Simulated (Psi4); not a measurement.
# C2HNS (n.equiv.cchs) at CCD/3-21G (density fitting, density fitting for correlation)

What is the energy change on altering one bond length of C2HNS (n.equiv.cchs) at CCD/3-21G (density fitting, density fitting for correlation)? The job is set up through a QCSchema input.

The results are computed with Psi4 1.11.

1 further run of the same task is left out (set aside as unsound or not needed).

### Step 1. Starting point

C2HNS: 5 atoms, total charge 0, spin state singlet. SMILES: `N#CC=S`. The shape is that of a GFN2-xTB optimisation.

Bond lengths: N1–C2 1.148 Å, C2–C3 1.402 Å, C3–S4 1.624 Å, C3–H5 1.087 Å. Angles: N1–C2–C3 178.8°, C2–C3–S4 122.3°, C2–C3–H5 116.6°, S4–C3–H5 121.2°.

### Step 2. Energy and forces at CCD/3-21G (density fitting, density fitting for correlation)

c2hns.json

```json
{
  "schema_name": "qcschema_input",
  "schema_version": 1,
  "molecule": {
    "schema_name": "qcschema_molecule",
    "schema_version": 2,
    "symbols": ["N", "C", "C", "S", "H"],
    "geometry": [-1.99056191, -0.17831456, 3.27661502, -0.83992657, -0.18445617, 1.43704223, 0.55930224, -0.13555005, -0.81127832, 0.732798, 2.36639064, -2.58087456, 1.53840714, -1.86808876, -1.32150438],
    "molecular_charge": 0,
    "molecular_multiplicity": 1
  },
  "driver": "gradient",
  "model": {
    "method": "ccd",
    "basis": "3-21G"
  },
  "keywords": {
    "scf_type": "df",
    "cc_type": "df"
  }
}
```

Run with:

```console
psi4 --qcschema c2hns.json -n 1 --memory 1600MB
```

stdout:

```text
[...]
  Running in c1 symmetry.
[...]
  Nuclear repulsion =  117.364669795645924
[...]
  Multiplicity = 1
[...]
  Nalpha       = 18
  Nbeta        = 18
[...]
    Number of basis functions: 42
[...]
   @DF-RHF iter   1:  -525.47096876469425   -7.40261e-01   8.73979e-03 DIIS/ADIIS
[...]
   @DF-RHF iter  18:  -525.54814506877472   -2.27374e-13   6.98959e-11 DIIS
[...]
    Orbital Energies [Eh]
    ---------------------
    Doubly Occupied:
       1A    -91.351776     2A    -15.549570     3A    -11.322033
       4A    -11.256162     5A     -8.950313     6A     -6.625326
       7A     -6.622715     8A     -6.620061     9A     -1.285036
      10A     -1.139047    11A     -0.915848    12A     -0.744543
      13A     -0.600403    14A     -0.580866    15A     -0.555181
      16A     -0.495960    17A     -0.424161    18A     -0.392509
[...]
  @DF-RHF Final Energy:  -525.54814506877472
   => Energetics <=
    Nuclear Repulsion Energy =            117.3646697956459235
    One-Electron Energy =                -954.9626081490113165
    Two-Electron Energy =                 312.0497932845906917
    Total Energy =                       -525.5481450687747156
[...]
 Multipole Moments:
 ------------------------------------------------------------------------------------
     Multipole            Electronic (a.u.)      Nuclear  (a.u.)        Total (a.u.)
 ------------------------------------------------------------------------------------
 L = 1.  Multiply by 2.5417464519 to convert [e a0] to [Debye]
 Dipole X            :         -0.2408830            0.8213372            0.5804542
 Dipole Y            :          0.8535279           -1.3765401           -0.5230122
 Dipole Z            :         -0.1326564           -0.4784753           -0.6111317
 Magnitude           :                                                    0.9919429
[...]
	Warning: cc_lambda option is changed to TRUE
	For this residual convergence, default PCG convergence is:     1.00e-07
[...]
	DF-MP2 Total Energy (a.u.)         :  -525.91312496971841
[...]
```

The result, in JSON:

```text
{
 "driver": "gradient",
 "model": {
  "method": "ccd",
  "basis": "3-21G"
 },
 "success": true,
 "return_result": [0.031268833294770815, 0.0008032221167775244, -0.050095421461822554, -0.01786133937989831, 0.0033837649809716486, 0.026028700508595293, -0.007781831819023838, 0.02978805706374299, -0.005334371813319638, -0.004986578469138081, -0.035023452136858424, 0.028906188635163588, -0.0006390836264416055, 0.001048407974571397, 0.000494904131073115],
 "properties": {
  "calcinfo_nbasis": 42,
  "calcinfo_nmo": 42,
  "calcinfo_nalpha": 18,
  "calcinfo_nbeta": 18,
  "calcinfo_natom": 5,
  "nuclear_repulsion_energy": 117.36466979564592,
  "return_energy": -525.9174511946744,
  "return_gradient": [0.031268833294770815, 0.0008032221167775244, -0.050095421461822554, -0.01786133937989831, 0.0033837649809716486, 0.026028700508595293, -0.007781831819023838, 0.02978805706374299, -0.005334371813319638, -0.004986578469138081, -0.035023452136858424, 0.028906188635163588, -0.0006390836264416055, 0.001048407974571397, 0.000494904131073115],
  "scf_one_electron_energy": -954.9626081490113,
  "scf_two_electron_energy": 312.0497932845907,
  "scf_dipole_moment": [0.5804542278231202, -0.5230121780436927, -0.6111317005801422],
  "scf_total_energy": -525.5481450687747,
  "scf_iterations": 18,
  "mp2_singles_energy": 0.0,
  "mp2_doubles_energy": -0.3649799009436855,
  "mp2_correlation_energy": -0.3649799009436947,
  "mp2_total_energy": -525.9131249697184
 }
}
```

Run time: 3.9 s. Hardware: 1 thread of Intel Xeon 6975P-C (Granite Rapids), shared host; peak memory 0.61 GiB.

### Step 3. The distorted shape

job.json

```json
{
 "schema_name": "qcschema_input",
 "schema_version": 1,
 "molecule": {
  "schema_name": "qcschema_molecule",
  "schema_version": 2,
  "symbols": ["N", "C", "C", "S", "H"],
  "geometry": [-3.45922871, 2.42051051, 4.04195977, -2.30859337, 2.4143689, 2.20238698, -0.90936456, 2.46327501, -0.04593357, -0.7358688, 4.96521571, -1.81552981, 1.53840714, -1.86808876, -1.32150438],
  "molecular_charge": 0,
  "molecular_multiplicity": 1
 },
 "driver": "gradient",
 "model": {
  "method": "ccd",
  "basis": "3-21G"
 },
 "keywords": {
  "scf_type": "df",
  "cc_type": "df"
 }
}
```

Run with:

```console
psi4 --qcschema job.json -n 1 --memory 1600MB
```

stdout:

```text
[...]
  Running in c1 symmetry.
[...]
  Nuclear repulsion =  113.324242522861056
[...]
  Multiplicity = 1
[...]
  Nalpha       = 18
  Nbeta        = 18
[...]
    Number of basis functions: 42
[...]
   @DF-RHF iter   1:  -525.19367732873889   -8.62470e-01   8.77051e-03 DIIS/ADIIS
[...]
   @DF-RHF iter  20:  -525.29534995603126    2.27374e-13   5.52423e-11 DIIS
[...]
    Orbital Energies [Eh]
    ---------------------
    Doubly Occupied:
       1A    -91.374025     2A    -15.566186     3A    -11.370692
       4A    -11.273384     5A     -8.972091     6A     -6.646935
       7A     -6.643648     8A     -6.642117     9A     -1.298376
      10A     -1.141463    11A     -0.919159    12A     -0.626695
      13A     -0.592663    14A     -0.573158    15A     -0.563083
      16A     -0.452909    17A     -0.436093    18A     -0.320026
[...]
  @DF-RHF Final Energy:  -525.29534995603126
   => Energetics <=
    Nuclear Repulsion Energy =            113.3242425228610557
    One-Electron Energy =                -946.4137768283083005
    Two-Electron Energy =                 307.7941843494159571
    Total Energy =                       -525.2953499560312594
[...]
 Multipole Moments:
 ------------------------------------------------------------------------------------
     Multipole            Electronic (a.u.)      Nuclear  (a.u.)        Total (a.u.)
 ------------------------------------------------------------------------------------
 L = 1.  Multiply by 2.5417464519 to convert [e a0] to [Debye]
 Dipole X            :         -1.1710066            1.5393207            0.3683141
 Dipole Y            :          2.4966187           -2.6470212           -0.1504025
 Dipole Z            :          0.3548133           -0.8526275           -0.4978142
 Magnitude           :                                                    0.6372560
[...]
	Warning: cc_lambda option is changed to TRUE
	For this residual convergence, default PCG convergence is:     1.00e-07
[...]
	DF-MP2 Total Energy (a.u.)         :  -525.72868862977202
[...]
```

The result, in JSON:

```text
{
 "driver": "gradient",
 "model": {
  "method": "ccd",
  "basis": "3-21G"
 },
 "success": true,
 "return_result": [0.03251856585012014, 0.00043564401337081726, -0.05187075033927613, -0.030530684213309733, 0.02125158093220092, 0.03538150064300183, 0.00045560850602965886, -0.009360931316576782, 0.005159787410416783, -0.011291817370454815, 0.0023988207943084205, 0.016490344128513357, 0.008848327227709563, -0.014725114423406183, -0.005160881842321607],
 "properties": {
  "calcinfo_nbasis": 42,
  "calcinfo_nmo": 42,
  "calcinfo_nalpha": 18,
  "calcinfo_nbeta": 18,
  "calcinfo_natom": 5,
  "nuclear_repulsion_energy": 113.32424252286106,
  "return_energy": -525.7491366364341,
  "return_gradient": [0.03251856585012014, 0.00043564401337081726, -0.05187075033927613, -0.030530684213309733, 0.02125158093220092, 0.03538150064300183, 0.00045560850602965886, -0.009360931316576782, 0.005159787410416783, -0.011291817370454815, 0.0023988207943084205, 0.016490344128513357, 0.008848327227709563, -0.014725114423406183, -0.005160881842321607],
  "scf_one_electron_energy": -946.4137768283083,
  "scf_two_electron_energy": 307.79418434941596,
  "scf_dipole_moment": [0.3683140755531684, -0.15040251061930476, -0.4978142213493584],
  "scf_total_energy": -525.2953499560313,
  "scf_iterations": 20,
  "mp2_singles_energy": 0.0,
  "mp2_doubles_energy": -0.43333867374078955,
  "mp2_correlation_energy": -0.4333386737407636,
  "mp2_total_energy": -525.728688629772
 }
}
```

It took 4.2 s on 1 thread of Intel Xeon 6975P-C (Granite Rapids), shared host; peak memory 0.61 GiB.

### Step 4. Summary of results

At CCD/3-21G (density fitting, density fitting for correlation):

| quantity | value |
| --- | --- |
| first shape: total energy | -525.91745 Eh |
| first shape: HOMO energy (Hartree–Fock orbitals) | -10.68 eV |
| first shape: LUMO energy (Hartree–Fock orbitals) | -0.31 eV |
| first shape: HOMO–LUMO gap (Hartree–Fock orbitals) | 10.37 eV |
| first shape: correlation energy | -369.3 mEh |
| first shape: largest force on an atom | 3.037 eV/Å |
| distorted shape: total energy | -525.74914 Eh |
| distorted shape: HOMO energy (Hartree–Fock orbitals) | -8.71 eV |
| distorted shape: LUMO energy (Hartree–Fock orbitals) | -2.12 eV |
| distorted shape: HOMO–LUMO gap (Hartree–Fock orbitals) | 6.59 eV |
| distorted shape: correlation energy | -453.8 mEh |
| distorted shape: largest force on an atom | 3.148 eV/Å |
| energy change with the C3–H5 bond stretched from 1.087 to 2.718 Å | 4.580 eV |

In words: One bond (distorted shape) is far stretched, which a spin-restricted single reference describes badly; a broken-symmetry solution may lie lower. With the C3–H5 bond stretched from 1.087 to 2.718 Å the energy rises by 4.58 eV (442 kJ/mol). The first shape isn't relaxed at this level, so the change isn't measured from a minimum. A restricted reference can't describe the breaking bond well at this length. The largest force (first shape) is 3.04 eV/Å: the shape isn't a stationary point for this species at this level.
